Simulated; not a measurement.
Input:

Input:
```yaml
crystal:
  periodic: [false, false, false]
  atoms:
    - {symbol: B, position_ang: [-0.00000000, -0.00000000, -0.20551333]}
    - {symbol: H, position_ang: [0.00000000, 0.00000000, 1.02756663]}
basis:
  gaussian:
    orbitals: def2-TZVPD
hamiltonian:
  xc: {name: PBE}
magnetization: {spin_polarized: true, initial_magnetization: 2}
```

Q: What final total energy does it print?

A: -25.20413 Eh (PBE/def2-TZVPD). The basis has 46 functions.

This state (charge 0, triplet) is run at the relaxed geometry of the species with charge 0 and multiplicity 1, and is a spin state other than that species' own.
